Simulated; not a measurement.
in.yaml

```yaml
crystal:
  periodic: [false, false, false]
  atoms:
    - {symbol: Ge, position_ang: [0.000000, 0.000000, 0.000000]}
    - {symbol: O, position_ang: [0.000000, 0.000000, 1.685800]}
basis:
  gaussian: {orbitals: aug-cc-pVDZ}
magnetization: {spin_polarized: false}
hamiltonian: {xc: hf}
output: {orbitals: {seedname: orbitals}}
```

```sh
$ dft run in.yaml --threads 1 --pin off --events-out ev --progress --plain --max-ram 2393MiB
```

Question: Roughly how long does this take on 1 thread of Arm Neoverse V1, shared host, and how much host memory?

Answer: 0.63 s wall and 0.09 GiB.

```
629 factors; integrals over basis functions are off by at most 1.0e-3 eV
mean field evaluation 1: about -58503.5194 eV, gradient 5.2e1 eV
mean field evaluation 2: about -58503.5530 eV, gradient 5.2e1 eV
mean field evaluation 4: about -58509.6653 eV, gradient 3.7e0 eV
mean field evaluation 8: about -58509.7305 eV, gradient 2.3e-1 eV
mean field -58509.73081435 eV, -2150.1929481073 hartree, gradient 1.9e-5 eV, S^2 0.000000; 0 other end points of the search recorded, 0 dependent functions left out
reference -58509.73081435 eV, -2150.1929481073 hartree; 20, 20 occupied and 39, 39 virtual orbitals, 629 factors
Total energy: -58509.73081435 eV, -2150.1929481073 hartree
```
